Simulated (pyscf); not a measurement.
`[OH][SiH2][O][Ga]([OH])[F]` + `[H][H]` → `[OH][SiH3]` + `[OH][Ga]([OH])[F]`, a multi-bond step (singlet surface; Ga–O, H–H, O–Si broken, H–O, Ga–O, H–Si formed). Optimised with ωB97X-D3(BJ)/def2-SVP in PySCF. Energies in kcal/mol from the separated reactants.

Small-basis levels: PySCF, no dispersion term, spherical d functions. 

Problem. Quick SVWN5/6-31G*+LANL2DZ single points give ΔE‡ = 20.9 kcal/mol and ΔE = +37.2 kcal/mol. What does ωB97M-D3(BJ)/def2-TZVP give, and how far is the quick result from it?

Solution. ωB97M-D3(BJ)/def2-TZVP gives ΔE‡ = 36.1 kcal/mol and ΔE = +28.3 kcal/mol. SVWN5/6-31G*+LANL2DZ lies 15.2 kcal/mol under it in the barrier and 8.9 kcal/mol over it in the reaction energy, so on this step it does not hold to within 3.0 kcal/mol. At SVWN5/6-31G*+LANL2DZ this geometry lies under the separated products, which alone does not rule out a barrier, since the products first form a bound adduct. ωB97M-D3(BJ)/def2-TZVP has limits of its own. On the reactant side the descent ends in a loose complex with H₂, 1.1 kcal/mol under the separated species and 37.9 kcal/mol under the saddle at ωB97X-D3(BJ)/def2-TZVP. On the product side the descent ends in an adduct with a Ga–O, O–Si contact, 21.7 kcal/mol under the separated species and 26.3 kcal/mol under the saddle at ωB97X-D3(BJ)/def2-TZVP. The Ga–O bond counted as formed is already present as a longer contact within HO–SiH₂–O–Ga(OH)–F, before H₂ arrives. What is counted as broken (Ga–O, O–Si) persists as a longer contact in the product adduct; parting that adduct is a step of its own. At the saddle there is also a short H–Si contact that neither side keeps. HO–SiH₂–O–Ga(OH)–F is closed into a ring by that dative Ga–O contact, which also brings Ga and Si close together. This is the saddle that the search found; another between the same sides may lie lower. In the def2 sets elements up to Kr have no core potential.
